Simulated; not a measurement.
Input (RI-MP2/aug-cc-pVTZ):
A basis named .json is the Basis Set Exchange file of that set.

Input:
```yaml
crystal:
  periodic: [false, false, false]
  atoms:
    - {symbol: C, position_ang: [0.00176673, 0.00714570, 0.88419070]}
    - {symbol: C, position_ang: [0.04670761, -0.65758549, -0.40958024]}
    - {symbol: C, position_ang: [0.05610059, 0.65012942, -0.42016747]}
    - {symbol: H, position_ang: [-0.79093572, 0.01888418, 1.63082063]}
    - {symbol: H, position_ang: [0.07046944, -1.57805318, -0.96603229]}
    - {symbol: H, position_ang: [0.09301667, 1.56103119, -0.99144626]}
basis:
  gaussian:
    orbitals: aug-cc-pVTZ
    fitting: {mean_field: def2-universal-jkfit, correlation: aug-cc-pVTZ-RIFIT.json}
magnetization: {spin_polarized: true, initial_magnetization: 1}
correlation: {method: mp2, electrons: outside_noble_gas}
```

Output:

```
Functional definition: HF
integrals: 0.14 GiB planned
279 factors; integrals over basis functions are off by at most 9.5e-1 eV
456 factors; integrals over basis functions are off by at most 6.1e-1 eV
mean field: 0.46 GiB planned
mean field evaluation 1: about -3133.1176 eV, gradient 2.1e1 eV
mean field evaluation 2: about -3135.2486 eV, gradient 8.6e0 eV
mean field evaluation 4: about -3135.7111 eV, gradient 7.9e-1 eV
mean field evaluation 8: about -3135.7291 eV, gradient 1.6e-6 eV
mean field evaluation 16: about -3135.6703 eV, gradient 6.9e-1 eV
mean field -3135.72905719 eV, -115.2359173783 hartree, gradient 1.6e-6 eV, S^2 0.762190; 3 other end points of the search recorded, 0 dependent functions left out
3 core orbitals not correlated
reference -3135.72905719 eV, -115.2359173783 hartree; 8, 7 occupied and 196, 197 virtual orbitals, 456 factors
second order -12.39151312 eV of doubles, -0.00000000 eV of singles
Total energy: -3148.12057031 eV, -115.6912970862 hartree
```

It need not be the lowest isomer of its formula.
